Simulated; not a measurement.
**C4H2O: single point in a Gaussian basis from a Python script**

A script is to give a single point in a Gaussian basis; the system is C4H2O. SMILES: C#CC=C=O.

Program: an electronic-structure code through its Python package. Level of theory: wB97X/6-31G*. These are calculated values, not measurements.

### Step 1. Starting point

Bond lengths: C1–C2 1.206 Å, C2–C3 1.436 Å, C3–C4 1.303 Å, C4–O5 1.238 Å, C1–H6 1.058 Å, C3–H7 1.081 Å. Angles: C1–C2–C3 179.9°, C2–C1–H6 180.0°, C2–C3–C4 120.1°, C2–C3–H7 119.9°, C4–C3–H7 120.0°, C3–C4–O5 180.0°.

The script holds or builds the structure itself.

### Step 2. Script

Contents of run_energy.py:

```python
import json

import dft
import numpy as np
import pandas as pd

GEOMETRY = """
C     1.86290   -0.00150   -0.43770
C     0.73740   -0.17090   -0.04020
C    -0.60230   -0.37400    0.43420
C    -1.56110    0.41640    0.04240
O    -2.47200    1.16700   -0.32960
H     2.85090    0.14730   -0.78670
H    -0.81590   -1.18430    1.11770
"""


def main() -> None:
    molecule = dft.Crystal.molecule()
    for line in GEOMETRY.strip().splitlines():
        symbol, *xyz = line.split()
        molecule = molecule.atom(symbol, [float(v) for v in xyz])

    setup = molecule.calculation().basis(gaussian="6-31G*").functional(dft.LibraryFunctional("wB97X")).forces()
    print(setup.to_yaml())
    out = setup.run(threads=1, backend="cpu")
    data = out.report

    print(f"E = {data['free_energy_ev']:.6f} eV = {data['free_energy_ev'] / 27.211386246:.7f} Ha")
    print("converged:", data["converged"], " doubts:", data["published_state_doubts"] or "none")

    field = data["mean_field"]
    print("<S^2> =", round(abs(field["state"]["spin_squared"]), 4), " relativity:", field["relativity"])
    print("passes:", field["passes"])
    if "symmetry" in field:
        print("occupied orbitals by irrep:", field["symmetry"]["occupied"])

    symbols = [site.symbol for site in molecule.cartesian_sites]
    print("forces (eV/A)")
    for symbol, f in zip(symbols, data["forces_ev_ang"]):
        print(f"  {symbol:2s} {f[0]:9.4f} {f[1]:9.4f} {f[2]:9.4f}")

    charges = data["charge_distribution"]
    table = pd.DataFrame({"atom": symbols, "mulliken": charges["mulliken_charges_e"], "lowdin": charges["lowdin_charges_e"]})
    print(table.round(3).to_string())
    print("dipole (e A):", np.round(charges["dipole_moment_e_ang"], 4) + 0.0)
    with open("c4h2o.json", "w") as handle:
        json.dump({k: data[k] for k in ("free_energy_ev", "reference_energy_ev", "n_occupied", "n_virtual")}, handle, indent=1)


if __name__ == "__main__":
    main()
```

### Step 3. Running it

Run with:

```
$ python run_energy.py
```

Standard output:

```text
crystal:
  periodic: [false, false, false]
  atoms:
    - { symbol: C, position_ang: [1.8629, -0.0015, -0.4377] }
    - { symbol: C, position_ang: [0.7374, -0.1709, -0.0402] }
    - { symbol: C, position_ang: [-0.6023, -0.374, 0.4342] }
    - { symbol: C, position_ang: [-1.5611, 0.4164, 0.0424] }
    - { symbol: O, position_ang: [-2.472, 1.167, -0.3296] }
    - { symbol: H, position_ang: [2.8509, 0.1473, -0.7867] }
    - { symbol: H, position_ang: [-0.8159, -1.1843, 1.1177] }
basis:
  gaussian:
    orbitals: "6-31G*"
hamiltonian:
  xc:
    name: wB97X
output:
  forces: true

E = -6222.171352 eV = -228.6605796 Ha
converged: True  doubts: none
<S^2> = 0.0  relativity: none
passes: {'evaluations': 18, 'products': 16}
occupied orbitals by irrep: [{'A': 17}, {'A': 17}]
forces (eV/A)
  C    -0.4834   -0.0871    0.1818
  C    -0.1235    0.0060    0.0248
  C     1.2388   -0.4484    0.0582
  C    -5.4768    4.3870   -2.1383
  O     4.6552   -3.8459    1.9090
  H     0.3780    0.0570   -0.1336
  H    -0.1883   -0.0687    0.0982
  atom  mulliken  lowdin
0    C    -0.479  -0.169
1    C     0.256  -0.056
2    C    -0.358  -0.258
3    C     0.483   0.105
4    O    -0.392   0.016
5    H     0.238   0.168
6    H     0.251   0.194
dipole (e A): [ 0.1776 -0.2224  0.1319]
```

Wall time 4.9 s (1 thread of Intel Xeon Platinum 8488C (Sapphire Rapids), shared host); peak memory 0.28 GiB.

File c4h2o.json afterwards:

```json
{
 "free_energy_ev": -6222.171351752028,
 "reference_energy_ev": -6222.171351752028,
 "n_occupied": [
  17,
  17
 ],
 "n_virtual": [
  62,
  62
 ]
}
```

Lines on the test bed's own set-up are left out of the output.

### Step 4. What the engine kept of the run

From the engine's report, whether the script printed it or not:

| item | value |
| --- | --- |
| SCF cycles in all | 21 |
| orbitals | 79 |
| total energy (eV) | -6222.17135 |

### Step 5. The command-line twin

The engine's input of that run, saved to a file, gives the whole log.

Contents of input.yaml:

```yaml
crystal:
  periodic: [false, false, false]
  atoms:
    - { symbol: C, position_ang: [1.8629, -0.0015, -0.4377] }
    - { symbol: C, position_ang: [0.7374, -0.1709, -0.0402] }
    - { symbol: C, position_ang: [-0.6023, -0.374, 0.4342] }
    - { symbol: C, position_ang: [-1.5611, 0.4164, 0.0424] }
    - { symbol: O, position_ang: [-2.472, 1.167, -0.3296] }
    - { symbol: H, position_ang: [2.8509, 0.1473, -0.7867] }
    - { symbol: H, position_ang: [-0.8159, -1.1843, 1.1177] }
basis:
  gaussian: { orbitals: "6-31G*" }
hamiltonian:
  xc: { name: wB97X }
output:
  forces: true
```

Run with:

```
$ dft run input.yaml --threads 1 --pin off --max-ram 4096MiB --backend cpu --events-out ev --progress --plain --runs-dir out
```

Standard output, shortened:

```text
Warning: RAYON_NUM_THREADS=1 ignored (pool sized by the plan → 1); use --threads N
[...]
Functional definition: wB97X
[...]
      + exact_x_lr(omega)
[...]
      + integral(e_c_pw_opposite_spin*poly(b97_u_opposite, 1, cos1, cos2, cos3, cos4))
770 factors; integrals over basis functions are off by at most 7.5e-4 eV
175 factors; integrals over basis functions are off by at most 1.4e-5 eV
[...]
mean field -6222.17136869 eV, -228.6605802602 hartree, gradient 7.2e-6 eV, S^2 0.000000; 0 other end points of the search recorded, 0 dependent functions left out
[...]
reference -6222.17135175 eV, -228.6605796377 hartree; 17, 17 occupied and 62, 62 virtual orbitals, 770 factors
Total energy: -6222.17135175 eV, -228.6605796377 hartree
Atom 0 at     1.862900    -0.001500    -0.437700 Å, force    -0.483354    -0.087060     0.181824 eV/Å
Atom 1 at     0.737400    -0.170900    -0.040200 Å, force    -0.123526     0.006001     0.024814 eV/Å
Atom 2 at    -0.602300    -0.374000     0.434200 Å, force     1.238814    -0.448365     0.058178 eV/Å
Atom 3 at    -1.561100     0.416400     0.042400 Å, force    -5.476833     4.387036    -2.138286 eV/Å
Atom 4 at    -2.472000     1.167000    -0.329600 Å, force     4.655237    -3.845898     1.908955 eV/Å
Atom 5 at     2.850900     0.147300    -0.786700 Å, force     0.377977     0.057004    -0.133649 eV/Å
Atom 6 at    -0.815900    -1.184300     1.117700 Å, force    -0.188316    -0.068717     0.098165 eV/Å
Dipole moment:     0.177570    -0.222361     0.131937 e Å
```

Wall time 4.5 s (1 thread of Intel Xeon Platinum 8488C (Sapphire Rapids), shared host); peak memory 0.2 GiB.

Script and command line differ by 0.000 meV in the energy.

### Step 6. What came out

| quantity | value |
| --- | --- |
| total energy | -6222.1714 eV |
| largest force | 7.336 eV/Å |
| dipole moment | 1.51 D |

Forces reach 7.34 eV/Å, so the atoms aren't at rest. What to keep in mind:
- The geometry is a force-field or estimated start, not a minimum of this method, and the basis set is short of its limit.
- The Löwdin charges here are taken after orthogonalising the functions within each atom; they differ from plain Löwdin charges, and their signs can be unphysical.
